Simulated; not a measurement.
The input, for the program:

```yaml
crystal:
  periodic: [false, false, false]
  atoms:
    - {symbol: B, position_ang: [0.000000, -0.244168, 2.045830]}
    - {symbol: Mg, position_ang: [0.000000, 0.058089, -1.020075]}
    - {symbol: H, position_ang: [0.000000, 1.218175, 2.654372]}
basis:
  gaussian: {orbitals: cc-pVDZ}
magnetization: {spin_polarized: false}
correlation: {method: ccsd_t, electrons: outside_noble_gas}
scf: {lower_state_search: off}
```

```sh
$ dft run in.yaml --threads 1 --pin off --events-out ev --progress --plain --max-ram 2393MiB
```

Log:

```
these checks for a lower state are left out or cut short: stability, starts, cluster_reference, orbital_swaps, neighbouring_geometries, increment
341 factors; integrals over basis functions are off by at most 1.3e-3 eV
mean field evaluation 1: about -6114.0361 eV, gradient 7.8e0 eV
mean field evaluation 2: about -6114.0372 eV, gradient 7.8e0 eV
mean field evaluation 4: about -6114.5300 eV, gradient 9.6e-1 eV
mean field evaluation 8: about -6114.5415 eV, gradient 5.2e-4 eV
mean field -6114.54146575 eV, -224.7052542811 hartree, gradient 2.4e-6 eV, S^2 0.000000; 0 other end points of the search recorded, 0 dependent functions left out
6 core orbitals not correlated: weight in the atoms' cores, before any rotation towards them, 1.000 or more for the frozen orbitals, at most 0.000 for the correlated occupied ones
reference -6114.54146575 eV, -224.7052542811 hartree; 3, 3 occupied and 28, 28 virtual orbitals, 341 factors
second order -2.49532426 eV of doubles, -0.00000000 eV of singles
cycle   1  -3.12519108 eV  change   -6.3e-1 eV  update   9.8e-2
cycle   2  -3.48359993 eV  change   -3.6e-1 eV  update   4.7e-2
cycle   3  -3.54900383 eV  change   -6.5e-2 eV  update   1.8e-2
cycle   4  -3.55680669 eV  change   -7.8e-3 eV  update   7.7e-3
cycle   5  -3.56074325 eV  change   -3.9e-3 eV  update   3.5e-3
cycle   6  -3.55900961 eV  change    1.7e-3 eV  update   1.7e-3
cycle   7  -3.55911375 eV  change   -1.0e-4 eV  update   8.2e-4
cycle   8  -3.55949420 eV  change   -3.8e-4 eV  update   3.4e-4
cycle   9  -3.55912232 eV  change    3.7e-4 eV  update   1.0e-4
cycle  10  -3.55912882 eV  change   -6.5e-6 eV  update   4.3e-5
cycle  11  -3.55912554 eV  change    3.3e-6 eV  update   2.2e-5
cycle  12  -3.55914060 eV  change   -1.5e-5 eV  update   1.2e-5
cycle  13  -3.55913786 eV  change    2.7e-6 eV  update   6.3e-6
perturbative correction -0.09830357 eV, -0.0036125896 hartree
Total energy: -6118.19890717 eV, -224.8396627744 hartree
Checks for a lower state left out: stability, starts, cluster_reference, orbital_swaps, neighbouring_geometries, increment
```

Ran on 1 thread of Intel Xeon, shared host: 0.3 s wall, 0.16 GiB peak host memory.
